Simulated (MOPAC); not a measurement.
# MNDO run of C5H12S (butyl methyl sulfide), part 2 of 2

MOPAC 23.2.5.

## (3) The doublet cation: a single-point energy at MNDO

run.mop

```
MNDO DOUBLET CHARGE=1 DISP 1SCF AUX(PRECISION=9) THREADS=1


C      1.225336 +1    -0.626152 +1     2.418219 +1
C      1.223769 +1    -0.260528 +1     0.930982 +1
C     -0.000988 +1    -0.770074 +1     0.149068 +1
C     -0.005866 +1    -0.463114 +1    -1.357786 +1
S     -0.125341 +1     1.206419 +1    -1.812834 +1
C     -1.782164 +1     1.677322 +1    -1.852612 +1
H      0.347188 +1    -0.204455 +1     2.947974 +1
H      1.220819 +1    -1.724045 +1     2.574178 +1
H      2.135452 +1    -0.223936 +1     2.909122 +1
H      1.290989 +1     0.847746 +1     0.841844 +1
H      2.152695 +1    -0.666495 +1     0.467616 +1
H     -0.067331 +1    -1.878408 +1     0.258464 +1
H     -0.930847 +1    -0.362907 +1     0.607639 +1
H      0.938195 +1    -0.820953 +1    -1.824588 +1
H     -0.827489 +1    -1.044485 +1    -1.831592 +1
H     -1.810367 +1     2.727192 +1    -2.202169 +1
H     -2.260204 +1     1.629033 +1    -0.855558 +1
H     -2.378590 +1     1.059828 +1    -2.551541 +1
```

On the command line:

```
$ mopac run.mop
```

run.out:

```text
MOPAC v23.2.5
MNDO CALCULATION RESULTS

 *  MNDO       - The MNDO Hamiltonian to be used
 *  DOUBLET    - SPIN STATE DEFINED AS A DOUBLET
 *
 *
 *
 *                 CHARGE ON SYSTEM = +1
 *
 *
 *
 *  1SCF       - DO 1 SCF AND THEN STOP
 *  THREADS=1  - MULTI-THREADING NOT USED
 *  AUX        - OUTPUT AUXILIARY INFORMATION
 *  DISP       - PRINT DISPERSION AND HYDROGEN BOND ENERGIES
MNDO DOUBLET CHARGE=1 DISP 1SCF AUX(PRECISION=9) THREADS=1

   ATOM   CHEMICAL          X               Y               Z
  NUMBER   SYMBOL      (ANGSTROMS)     (ANGSTROMS)     (ANGSTROMS)

     1       C          1.22533600  *  -0.62615200  *   2.41821900  *
     2       C          1.22376900  *  -0.26052800  *   0.93098200  *
     3       C         -0.00098800  *  -0.77007400  *   0.14906800  *
     4       C         -0.00586600  *  -0.46311400  *  -1.35778600  *
     5       S         -0.12534100  *   1.20641900  *  -1.81283400  *
     6       C         -1.78216400  *   1.67732200  *  -1.85261200  *
     7       H          0.34718800  *  -0.20445500  *   2.94797400  *
     8       H          1.22081900  *  -1.72404500  *   2.57417800  *
     9       H          2.13545200  *  -0.22393600  *   2.90912200  *
    10       H          1.29098900  *   0.84774600  *   0.84184400  *
    11       H          2.15269500  *  -0.66649500  *   0.46761600  *
    12       H         -0.06733100  *  -1.87840800  *   0.25846400  *
    13       H         -0.93084700  *  -0.36290700  *   0.60763900  *
    14       H          0.93819500  *  -0.82095300  *  -1.82458800  *
    15       H         -0.82748900  *  -1.04448500  *  -1.83159200  *
    16       H         -1.81036700  *   2.72719200  *  -2.20216900  *
    17       H         -2.26020400  *   1.62903300  *  -0.85555800  *
    18       H         -2.37859000  *   1.05982800  *  -2.55154100  *

          CARTESIAN COORDINATES

    NO.       ATOM           X           Y           Z

     1         C          1.2253     -0.6262      2.4182
     2         C          1.2238     -0.2605      0.9310
     3         C         -0.0010     -0.7701      0.1491
     4         C         -0.0059     -0.4631     -1.3578
     5         S         -0.1253      1.2064     -1.8128
     6         C         -1.7822      1.6773     -1.8526
     7         H          0.3472     -0.2045      2.9480
     8         H          1.2208     -1.7240      2.5742
     9         H          2.1355     -0.2239      2.9091
    10         H          1.2910      0.8477      0.8418
    11         H          2.1527     -0.6665      0.4676
    12         H         -0.0673     -1.8784      0.2585
    13         H         -0.9308     -0.3629      0.6076
    14         H          0.9382     -0.8210     -1.8246
    15         H         -0.8275     -1.0445     -1.8316
    16         H         -1.8104      2.7272     -2.2022
    17         H         -2.2602      1.6290     -0.8556
    18         H         -2.3786      1.0598     -2.5515

           Empirical Formula: C5 H12 S  =    18 atoms

      MOLECULAR POINT GROUP   :   C1

 DOUBLET STATE CALCULATION

          UHF CALCULATION, NO. OF ALPHA ELECTRONS =   19
                           NO. OF BETA  ELECTRONS =   18

 -------------------------------------------------------------------------------
 MNDO DOUBLET CHARGE=1 DISP 1SCF AUX(PRECISION=9) THREADS=1

     1SCF WAS SPECIFIED, SO BFGS WAS NOT USED
     SCF FIELD WAS ACHIEVED

                              MNDO CALCULATION

          FINAL HEAT OF FORMATION =        177.56594 KCAL/MOL =     742.93590 KJ/MOL

          TOTAL ENERGY            =     -23769.31050 KCAL/MOL = ELECTRONIC ENERGY + CORE-CORE REPULSION
          ENERGY OF ATOMS         =      23946.87644 KCAL/MOL
                              SUM =        177.56594 KCAL/MOL
          DISPERSION ENERGY       =          0.00000 KCAL/MOL
                              SUM =        177.56594 KCAL/MOL = FINAL HEAT OF FORMATION

          TOTAL ENERGY            =      -1030.73486 EV
          ELECTRONIC ENERGY       =      -4336.46830 EV
          CORE-CORE REPULSION     =       3305.73345 EV
          COSMO AREA              =        157.63 SQUARE ANGSTROMS
          COSMO VOLUME            =        150.64 CUBIC ANGSTROMS

          IONIZATION POTENTIAL    =         16.025054 EV
          ALPHA SOMO LUMO (EV)    =        -16.025 -5.417
          BETA  SOMO LUMO (EV)    =        -16.026 -8.611
          NO. OF ALPHA ELECTRONS  =         19
          NO. OF BETA  ELECTRONS  =         18
          MOLECULAR WEIGHT        =        104.2098         POINT GROUP:  C1

          MOLECULAR DIMENSIONS (Angstroms)

            Atom       Atom       Distance
            H    18    H     9     7.20024
            H    12    H    16     4.00195
            H    14    H     7     3.55780

          SCF CALCULATIONS        =          1

          WALL-CLOCK TIME         =      0.008 SECONDS
          COMPUTATION TIME        =      0.009 SECONDS

   ATOM   CHEMICAL          X               Y               Z
  NUMBER   SYMBOL      (ANGSTROMS)     (ANGSTROMS)     (ANGSTROMS)

     1       C          1.22533600  *  -0.62615200  *   2.41821900  *
     2       C          1.22376900  *  -0.26052800  *   0.93098200  *
     3       C         -0.00098800  *  -0.77007400  *   0.14906800  *
     4       C         -0.00586600  *  -0.46311400  *  -1.35778600  *
     5       S         -0.12534100  *   1.20641900  *  -1.81283400  *
     6       C         -1.78216400  *   1.67732200  *  -1.85261200  *
     7       H          0.34718800  *  -0.20445500  *   2.94797400  *
     8       H          1.22081900  *  -1.72404500  *   2.57417800  *
     9       H          2.13545200  *  -0.22393600  *   2.90912200  *
    10       H          1.29098900  *   0.84774600  *   0.84184400  *
    11       H          2.15269500  *  -0.66649500  *   0.46761600  *
    12       H         -0.06733100  *  -1.87840800  *   0.25846400  *
    13       H         -0.93084700  *  -0.36290700  *   0.60763900  *
    14       H          0.93819500  *  -0.82095300  *  -1.82458800  *
    15       H         -0.82748900  *  -1.04448500  *  -1.83159200  *
    16       H         -1.81036700  *   2.72719200  *  -2.20216900  *
    17       H         -2.26020400  *   1.62903300  *  -0.85555800  *
    18       H         -2.37859000  *   1.05982800  *  -2.55154100  *

                             CARTESIAN COORDINATES

   1    C        1.225336000    -0.626152000     2.418219000
   2    C        1.223769000    -0.260528000     0.930982000
   3    C       -0.000988000    -0.770074000     0.149068000
   4    C       -0.005866000    -0.463114000    -1.357786000
   5    S       -0.125341000     1.206419000    -1.812834000
   6    C       -1.782164000     1.677322000    -1.852612000
   7    H        0.347188000    -0.204455000     2.947974000
   8    H        1.220819000    -1.724045000     2.574178000
   9    H        2.135452000    -0.223936000     2.909122000
  10    H        1.290989000     0.847746000     0.841844000
  11    H        2.152695000    -0.666495000     0.467616000
  12    H       -0.067331000    -1.878408000     0.258464000
  13    H       -0.930847000    -0.362907000     0.607639000
  14    H        0.938195000    -0.820953000    -1.824588000
  15    H       -0.827489000    -1.044485000    -1.831592000
  16    H       -1.810367000     2.727192000    -2.202169000
  17    H       -2.260204000     1.629033000    -0.855558000
  18    H       -2.378590000     1.059828000    -2.551541000

           Empirical Formula: C5 H12 S  =    18 atoms

      MOLECULAR POINT GROUP   :   C1

          ALPHA EIGENVALUES
 -43.22979 -38.72155 -36.75317 -31.25228 -27.74773 -26.10172 -21.54717 -21.18017
 -20.92732 -19.94802 -19.62166 -18.98536 -18.64618 -17.75768 -17.52124 -17.35445
 -16.58684 -16.11943 -16.02505  -5.41709  -4.43887  -2.01680  -1.96023  -1.82286
  -1.69472  -0.85824  -0.46811  -0.17381  -0.12193   0.16561   0.59563   0.89160
   1.30715   1.36349   1.81555   2.70714

           BETA EIGENVALUES
 -43.15260 -38.44960 -36.74315 -30.97923 -27.06354 -25.48261 -21.32128 -21.04191
 -20.39088 -19.91211 -19.40958 -18.93052 -18.41296 -17.63907 -17.30276 -16.65247
 -16.11547 -16.02581  -8.61105  -5.02017  -4.19073  -2.01029  -1.91817  -1.81337
  -1.64976  -0.84583  -0.46105  -0.16758  -0.11669   0.17000   0.60018   0.90224
   1.30836   1.36621   1.81719   2.70769

              NET ATOMIC CHARGES AND DIPOLE CONTRIBUTIONS

  ATOM NO.   TYPE          CHARGE      No. of ELECS.   s-Pop       p-Pop
    1          C           0.024410        3.9756     1.22025     2.75534
    2          C          -0.029933        4.0299     1.22130     2.80864
    3          C          -0.012586        4.0126     1.22300     2.78959
    4          C          -0.197042        4.1970     1.26604     2.93101
    5          S           0.738629        5.2614     1.84322     3.41815
    6          C          -0.181950        4.1819     1.26352     2.91843
    7          H           0.006908        0.9931     0.99309
    8          H           0.016181        0.9838     0.98382
    9          H           0.024549        0.9755     0.97545
   10          H          -0.002485        1.0025     1.00249
   11          H           0.028064        0.9719     0.97194
   12          H           0.069456        0.9305     0.93054
   13          H           0.024543        0.9755     0.97546
   14          H           0.104934        0.8951     0.89507
   15          H           0.084576        0.9154     0.91542
   16          H           0.101882        0.8981     0.89812
   17          H           0.101300        0.8987     0.89870
   18          H           0.098564        0.9014     0.90144
 DIPOLE           X         Y         Z       TOTAL
 POINT-CHG.    -1.560     2.610    -4.443     5.384
 HYBRID        -1.273    -0.816    -0.040     1.513
 SUM           -2.833     1.794    -4.483     5.598

          ATOMIC ORBITAL ELECTRON POPULATIONS

     Atom    s        px        py        pz
    1  C   1.22025   0.94429   0.93916   0.87189
    2  C   1.22130   0.90702   0.92291   0.97871
    3  C   1.22300   0.97447   0.99268   0.82244
    4  C   1.26604   1.03798   0.84747   1.04556
    5  S   1.84322   1.18365   1.13607   1.09843
    6  C   1.26352   0.86703   1.02759   1.02381
    7  H   0.99309
    8  H   0.98382
    9  H   0.97545
   10  H   1.00249
   11  H   0.97194
   12  H   0.93054
   13  H   0.97546
   14  H   0.89507
   15  H   0.91542
   16  H   0.89812
   17  H   0.89870
   18  H   0.90144

                    (SZ)    =    0.500000
                    (S**2)  =    0.755730

          ATOMIC ORBITAL SPIN POPULATIONS

    Atom   Total    s     px     py     pz
         Atomic
    1  C  0.0011  0.000  0.000  0.000  0.001
    2  C -0.0014 -0.000 -0.001  0.000 -0.000
    3  C  0.0387  0.004  0.002  0.005  0.028
    4  C -0.0515 -0.005 -0.006 -0.039 -0.002
    5  S  0.9892  0.020  0.034  0.110  0.825
    6  C -0.0555 -0.005 -0.038 -0.008 -0.004
    7  H -0.0001 -0.000
    8  H -0.0000 -0.000
    9  H  0.0001  0.000
   10  H -0.0000 -0.000
   11  H  0.0003  0.000
   12  H -0.0024 -0.002
   13  H -0.0017 -0.002
   14  H  0.0079  0.008
   15  H  0.0138  0.014
   16  H  0.0023  0.002
   17  H  0.0309  0.031
   18  H  0.0283  0.028

 *                    *
 * JOB ENDED NORMALLY *
 *                    *

 TOTAL JOB TIME:             0.01 SECONDS

 == MOPAC DONE ==
```

Wall time 0.04 s (1 thread of Intel Xeon 6975P-C (Granite Rapids), shared host).

## (4) Summary of results

This closing draws on all 2 parts.

Level: MNDO.

```
                                          quantity           value
                    run 2, MNDO: heat of formation  -31.9 kcal/mol
           run 2, MNDO: lowest harmonic wavenumber         32 cm⁻¹
          run 2, MNDO: highest harmonic wavenumber       3345 cm⁻¹
                    run 2, MNDO: zero-point energy    444.4 kJ/mol
                      doublet cation: total energy    -37.87881 Eh
        doublet cation: HOMO energy (over α and β)       -16.02 eV
        doublet cation: LUMO energy (over α and β)        -8.61 eV
                 doublet cation: heat of formation  177.6 kcal/mol
                              doublet cation: ⟨S²⟩           0.756
vertical ionisation energy (to the doublet cation)        9.082 eV
```

The vertical ionisation energy comes to 9.08 eV (876 kJ/mol). All 48 modes (run 2, MNDO) are real, so the shape is a minimum at this level.
